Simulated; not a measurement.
The input, for the program:

```yaml
crystal:
  periodic: [false, false, false]
  atoms:
    - {symbol: Be, position_ang: [0.000000, 0.000000, 0.841500]}
    - {symbol: Be, position_ang: [0.000000, 0.000000, -0.841500]}
    - {symbol: H, position_ang: [0.000000, 0.000000, 2.189018]}
    - {symbol: H, position_ang: [0.000000, 0.000000, -2.189018]}
basis:
  gaussian: {orbitals: def2-SVPD}
magnetization: {spin_polarized: false}
hamiltonian: {xc: {name: PBE0}}
correlation: {method: ccsdt_q, electrons: all}
```

```sh
$ dft run in.yaml --threads 1 --pin off --events-out ev --progress --plain --max-ram 2393MiB
```

**Question.** Roughly how long does this take on 1 thread of Arm Neoverse V1, shared host, and how much host memory?

**Answer.** 10 s wall and 0.28 GiB.

```
745 factors; integrals over basis functions are off by at most 1.6e-7 eV
mean field evaluation 1: about -829.2844 eV, gradient 9.0e0 eV
mean field evaluation 2: about -829.2800 eV, gradient 9.0e0 eV
mean field evaluation 4: about -829.6537 eV, gradient 2.3e-1 eV
mean field evaluation 8: about -829.6539 eV, gradient 4.3e-5 eV
mean field -829.65394031 eV, -30.4892199469 hartree, gradient 4.3e-6 eV, S^2 0.000000; 0 other end points of the search recorded, 0 dependent functions left out
reference -824.60242347 eV, -30.3035801271 hartree; 5, 5 occupied and 35, 35 virtual orbitals, 745 factors
second order -1.92815865 eV of doubles, -0.05756049 eV of singles
cycle   1  -2.45705394 eV  change   -4.7e-1 eV  update   6.4e-2
cycle   2  -2.72061810 eV  change   -2.6e-1 eV  update   2.9e-2
cycle   3  -2.73108484 eV  change   -1.0e-2 eV  update   7.4e-3
cycle   4  -2.73322359 eV  change   -2.1e-3 eV  update   1.9e-3
cycle   5  -2.73296519 eV  change    2.6e-4 eV  update   6.4e-4
cycle   6  -2.73270600 eV  change    2.6e-4 eV  update   2.7e-4
cycle   7  -2.73272002 eV  change   -1.4e-5 eV  update   1.0e-4
cycle   8  -2.73275688 eV  change   -3.7e-5 eV  update   3.3e-5
cycle   9  -2.73275212 eV  change    4.8e-6 eV  update   1.3e-5
cycle  10  -2.73274619 eV  change    5.9e-6 eV  update   5.0e-6
cycle  11  -2.73274578 eV  change    4.0e-7 eV  update   2.2e-6
cycle  12  -2.73274595 eV  change   -1.7e-7 eV  update   9.4e-7
perturbative correction -0.00092406 eV, -0.0000339587 hartree
Total energy: -827.33609348 eV, -30.4040406470 hartree
```
